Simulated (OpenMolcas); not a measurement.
**B2H4Cl− (SMILES B[BH2-]Cl): a chain of runs**

Wanted: a single-point energy (singlet B2H4Cl−, HF/ANO-L-MB), then the energy (singlet B2H4Cl−, CASSCF(6,6)/ANO-L-VTZP), then a single-point energy (triplet B2H4Cl−, CASPT2[IPEA 0](6,6)/ANO-L-VTZP), then a single-point energy (singlet B2H4Cl−, CASPT2(6,6)/ANO-L-VTZP) of B2ClH4. 

The calculation is run with OpenMolcas 26.06.

1 further run of the same task is left out (set aside as unsound or not needed).

**1. The system as given**

B2H4Cl−: 7 atoms, total charge -1, spin state singlet. SMILES: `B[BH2-]Cl`. The shape is that of a GFN2-xTB optimisation.

Bond lengths: B1–B2 1.668 Å, B2–Cl3 1.942 Å, B1–H4 1.187 Å, B1–H5 1.193 Å, B2–H6 1.214 Å, B2–H7 1.214 Å. Angles: B1–B2–Cl3 113.1°, B1–B2–H6 113.6°, B1–B2–H7 113.5°, Cl3–B2–H6 103.6°, Cl3–B2–H7 103.7°, B2–B1–H4 127.5°, B2–B1–H5 119.9°, H6–B2–H7 108.4°, H4–B1–H5 112.6°.

**2. A single-point energy at HF/ANO-L-MB (run 1)**

step1.inp reads:

```
* B2ClH4 Hartree-Fock
&GATEWAY
BasisSet
B.ANO-L-MB....
B1 -0.832540 -0.102690 -0.575030 angstrom
B2 0.541540 0.210460 0.317780 angstrom
End of Basis
BasisSet
Cl.ANO-L-MB....
Cl3 1.136380 -1.313640 1.363130 angstrom
End of Basis
BasisSet
H.ANO-L-MB....
H4 -1.443690 -1.119080 -0.629330 angstrom
H5 -1.303990 0.752440 -1.259920 angstrom
H6 0.393860 1.085900 1.146030 angstrom
H7 1.508450 0.486610 -0.362670 angstrom
End of Basis
&SEWARD
&SCF
Charge=-1
PrOrbitals=1 2
```

Command:

```bash
$ export MOLCAS_MEM=1860
$ pymolcas step1.inp > step1.log
```

The log of the run:

```text
--- Start Module: gateway ---
[...]
--- Stop Module: gateway /rc=_RC_ALL_IS_WELL_ ---
--- Start Module: seward ---
[...]
      Basis functions           23
--- Stop Module: seward /rc=_RC_ALL_IS_WELL_ ---
[...]
--- Start Module: scf ---
[...]
       Convergence after  11 Iterations
[...]
::    Total SCF energy                               -511.0617358074
[...]
      Total spin, S                                     0.0000000000
[...]
      Total electronic charge=   32.000000
      Total            charge=   -1.000000
[...]
      Dipole Moment (debye):
      Origin of the operator (angstrom)=    0.5848   -0.7135    0.7165
                   X=  1.5091E-01               Y= -1.9932E+00               Z=  9.0350E-01           Total=  2.1936E+00
      Center of Charge (angstrom)
[...]
--- Stop Module: scf /rc=_RC_ALL_IS_WELL_ ---
[...]
```

It took 2.2 s on 1 thread of Arm Neoverse V1, shared host; peak memory 0.37 GiB.

**3. The energy at CASSCF(6,6)/ANO-L-VTZP (RICD fitting) (run 2)**

step2.input reads:

```
&gateway
basisset
B.ANO-L-MB....
B1 -0.832540 -0.102690 -0.575030 angstrom
B2 0.541540 0.210460 0.317780 angstrom
End of Basis
basisset
Cl.ANO-L-MB....
Cl3 1.136380 -1.313640 1.363130 angstrom
End of Basis
basisset
H.ANO-L-MB....
H4 -1.443690 -1.119080 -0.629330 angstrom
H5 -1.303990 0.752440 -1.259920 angstrom
H6 0.393860 1.085900 1.146030 angstrom
H7 1.508450 0.486610 -0.362670 angstrom
End of Basis
&seward
&rasscf
fileorb=$CurrDir/step1.ScfOrb
alter=5
1 9 14
1 10 15
1 13 16
1 17 21
1 18 23
spin=1
nactel=6 0 0
inactive=13
ras2=6
orblisting=Nothing
>>> COPY $Project.RunFile RUNFIL1
>>> COPY $Project.RasOrb INPORB
&gateway
basisset
B.ANO-L-VTZP....
B1 -0.832540 -0.102690 -0.575030 angstrom
B2 0.541540 0.210460 0.317780 angstrom
End of Basis
basisset
Cl.ANO-L-VTZP....
Cl3 1.136380 -1.313640 1.363130 angstrom
End of Basis
basisset
H.ANO-L-VTZP....
H4 -1.443690 -1.119080 -0.629330 angstrom
H5 -1.303990 0.752440 -1.259920 angstrom
H6 0.393860 1.085900 1.146030 angstrom
H7 1.508450 0.486610 -0.362670 angstrom
End of Basis
ricd
&seward
>>> COPY $Project.RunFile RUNFIL2
&expbas
&rasscf
fileorb=$Project.ExpOrb
spin=1
nactel=6 0 0
inactive=13
ras2=6
orblisting=Few
orbappear=Compact
```

Command:

```bash
$ export MOLCAS_MEM=1860
$ pymolcas step2.input > step2.log
```

The log of the run:

```text
--- Start Module: gateway ---
[...]
--- Stop Module: gateway /rc=_RC_ALL_IS_WELL_ ---
[...]
      Basis functions           23
[...]
      Number of active orbitals                  6
[...]
      Spin quantum number                      0.0
[...]
      Active orbitals                            6
[...]
      Number of CSFs                           175
[...]
      Number of root(s) required                 1
[...]
      Convergence after 23 iterations
[...]
      printout of CI-coefficients larger than  0.05 for root  1
      energy=    -511.090648
      conf/sym  111111     Coeff  Weight
             1  222000  -0.98983 0.97977
            11  220200   0.07374 0.00544
            31  202020   0.06077 0.00369
      Natural orbitals and occupation numbers for root  1
      sym 1:   1.991953   1.985267   1.982053   0.017796   0.014783   0.008148
      ************************************************************************************************************************
      *                                                    Final results                                                     *
[...]
::    RASSCF root number  1 Total energy:   -511.09064850
[...]
      Basis functions          150
[...]
--- Start Module: expbas ---
[...]
--- Stop Module: expbas /rc=_RC_ALL_IS_WELL_ ---
--- Start Module: rasscf ---
[...]
      Convergence after 24 iterations
[...]
      Natural orbitals and occupation numbers for root  1
      sym 1:   1.988321   1.983386   1.982074   0.018007   0.016551   0.011661
      ************************************************************************************************************************
      *                                                    Final results                                                     *
[...]
::    RASSCF root number  1 Total energy:   -511.29278508
[...]
      Total electronic charge=   32.000000
      Total            charge=   -1.000000
[...]
      Dipole Moment (debye):
      Origin of the operator (angstrom)=    0.5848   -0.7135    0.7165
                   X= -3.1565E-01               Y= -1.2076E+00               Z=  2.9308E-01           Total=  1.2821E+00
      Center of Charge (angstrom)
[...]
--- Stop Module: rasscf /rc=_RC_ALL_IS_WELL_ ---
[...]
```

Run time: 40 s. Hardware: 1 thread of Arm Neoverse V1, shared host; peak memory 0.37 GiB.

**4. The triplet: the energy at CASPT2[IPEA 0](6,6)/ANO-L-VTZP (RICD fitting, ipea shift 0 Eh, pt2 variant SS) (run 3)**

step3.inp reads:

```
>>> EXPORT MOLCAS_PRINT=2
&GATEWAY
COORD
7
angstrom
B       -0.832540      -0.102690      -0.575030
B        0.541540       0.210460       0.317780
Cl       1.136380      -1.313640       1.363130
H       -1.443690      -1.119080      -0.629330
H       -1.303990       0.752440      -1.259920
H        0.393860       1.085900       1.146030
H        1.508450       0.486610      -0.362670
BASIS
ANO-L-VTZP
GROUP
NoSym
RICD
&SEWARD
&RASSCF
FILEORB
$CurrDir/step2.RasOrb
SPIN
3
NACTEL
6 0 0
INACTIVE
13
RAS2
6
ORBLISTING
Few
ORBAPPEAR
Compact
&CASPT2
IPEA
0
```

Command:

```bash
$ export MOLCAS_MEM=1860
$ pymolcas step3.inp > step3.log
```

The log of the run:

```text
--- Start Module: gateway ---
[...]
--- Stop Module: gateway /rc=_RC_ALL_IS_WELL_ ---
[...]
      Basis functions          150
[...]
--- Start Module: rasscf ---
[...]
      Number of active orbitals                  6
[...]
      Spin quantum number                      1.0
[...]
      Active orbitals                            6
[...]
      Number of CSFs                           189
[...]
      Number of root(s) required                 1
[...]
      Convergence after 39 iterations
[...]
      printout of CI-coefficients larger than  0.05 for root  1
      energy=    -511.167036
      conf/sym  111111     Coeff  Weight
             9  u2200u  -0.98965 0.97941
            68  u20udu  -0.05006 0.00251
            69  u2002u   0.05394 0.00291
           111  u0220u   0.06135 0.00376
      Natural orbitals and occupation numbers for root  1
      sym 1:   1.001845   1.980183   1.981595   0.019995   0.016495   0.999888
      ************************************************************************************************************************
      *                                                    Final results                                                     *
[...]
::    RASSCF root number  1 Total energy:   -511.16703585
[...]
      Total electronic charge=   32.000000
      Total            charge=   -1.000000
[...]
      Dipole Moment (debye):
      Origin of the operator (angstrom)=    0.5848   -0.7135    0.7165
                   X=  2.4707E+00               Y= -1.1223E+00               Z=  2.3064E+00           Total=  3.5614E+00
      Center of Charge (angstrom)
[...]
--- Stop Module: rasscf /rc=_RC_ALL_IS_WELL_ ---
[...]
--- Start Module: caspt2 ---
[...]
      E2 (Variational):          -0.4064306761
      Total energy:            -511.5734665242
[...]
      Reference weight:           0.85137
[...]
::    CASPT2 Root  1     Total energy:   -511.57346652
[...]
--- Stop Module: caspt2 /rc=_RC_ALL_IS_WELL_ ---
[...]
```

Wall time 64 s (1 thread of Arm Neoverse V1, shared host); peak memory 0.31 GiB.

**5. A single-point energy at CASPT2(6,6)/ANO-L-VTZP (RICD fitting, ipea shift 0.25 Eh, pt2 variant SS, real shift 0.1 Eh) (run 4)**

step4.inp reads:

```
>>> EXPORT MOLCAS_PRINT=2

&gateway
 basisset
 B.ANO-L-VTZP....
 B1 -0.832540 -0.102690 -0.575030 angstrom
 B2 0.541540 0.210460 0.317780 angstrom
 End of Basis
 basisset
 Cl.ANO-L-VTZP....
 Cl3 1.136380 -1.313640 1.363130 angstrom
 End of Basis
 basisset
 H.ANO-L-VTZP....
 H4 -1.443690 -1.119080 -0.629330 angstrom
 H5 -1.303990 0.752440 -1.259920 angstrom
 H6 0.393860 1.085900 1.146030 angstrom
 H7 1.508450 0.486610 -0.362670 angstrom
 End of Basis
 ricd

&seward

&rasscf
 fileorb=$CurrDir/step2.RasOrb
 spin=1
 nactel=6 0 0
 inactive=13
 ras2=6
 orblisting=Few
 orbappear=Compact

&caspt2
 shift=0.1
```

Command:

```bash
$ export MOLCAS_MEM=1860
$ pymolcas step4.inp > step4.log
```

The log of the run:

```text
--- Start Module: gateway ---
[...]
--- Stop Module: gateway /rc=_RC_ALL_IS_WELL_ ---
[...]
      Basis functions          150
[...]
--- Start Module: rasscf ---
[...]
      Number of active orbitals                  6
[...]
      Spin quantum number                      0.0
[...]
      Active orbitals                            6
[...]
      Number of CSFs                           175
[...]
      Number of root(s) required                 1
[...]
      Convergence after  4 iterations
[...]
      printout of CI-coefficients larger than  0.05 for root  1
      energy=    -511.292785
      conf/sym  111111     Coeff  Weight
             1  222000  -0.98847 0.97707
            11  220200   0.05856 0.00343
            31  202020   0.05379 0.00289
            46  022002   0.05353 0.00287
      Natural orbitals and occupation numbers for root  1
      sym 1:   1.988322   1.983386   1.982074   0.018007   0.016551   0.011661
      ************************************************************************************************************************
      *                                                    Final results                                                     *
[...]
::    RASSCF root number  1 Total energy:   -511.29278508
[...]
      Total electronic charge=   32.000000
      Total            charge=   -1.000000
[...]
      Dipole Moment (debye):
      Origin of the operator (angstrom)=    0.5848   -0.7135    0.7165
                   X= -3.1567E-01               Y= -1.2076E+00               Z=  2.9309E-01           Total=  1.2821E+00
      Center of Charge (angstrom)
[...]
--- Stop Module: rasscf /rc=_RC_ALL_IS_WELL_ ---
[...]
--- Start Module: caspt2 ---
[...]
      E2 (Variational):          -0.3924514645
      Total energy:            -511.6852365435
[...]
      Reference weight:           0.87749
[...]
::    CASPT2 Root  1     Total energy:   -511.68523654
[...]
--- Stop Module: caspt2 /rc=_RC_ALL_IS_WELL_ ---
[...]
```

It took 25 s on 1 thread of Arm Neoverse V1, shared host; peak memory 0.31 GiB.

**6. Summary of results**

```
                                                                 quantity          value
                                         run 1, HF/ANO-L-MB: total energy  -511.06174 Eh
                                          run 1, HF/ANO-L-MB: HOMO energy       -5.40 eV
                                          run 1, HF/ANO-L-MB: LUMO energy        5.49 eV
run 1, HF/ANO-L-MB: HOMO–LUMO gap (to an unbound level, set by the basis)       10.89 eV
                              run 2, CASSCF(6,6)/ANO-L-VTZP: total energy  -511.29279 Eh
                                                    triplet: total energy  -511.57347 Eh
                              run 4, CASPT2(6,6)/ANO-L-VTZP: total energy  -511.68524 Eh
```

Mulliken charges (run 1, HF/ANO-L-MB) run from -0.43 on B2 to +0.00 on H6. Mulliken charges (run 2, CASSCF(6,6)/ANO-L-VTZP) run from -1.11 on B2 to +0.36 on H5. Mulliken charges (run 4, CASPT2(6,6)/ANO-L-VTZP) of the CASSCF density run from -1.11 on B2 to +0.36 on H5.
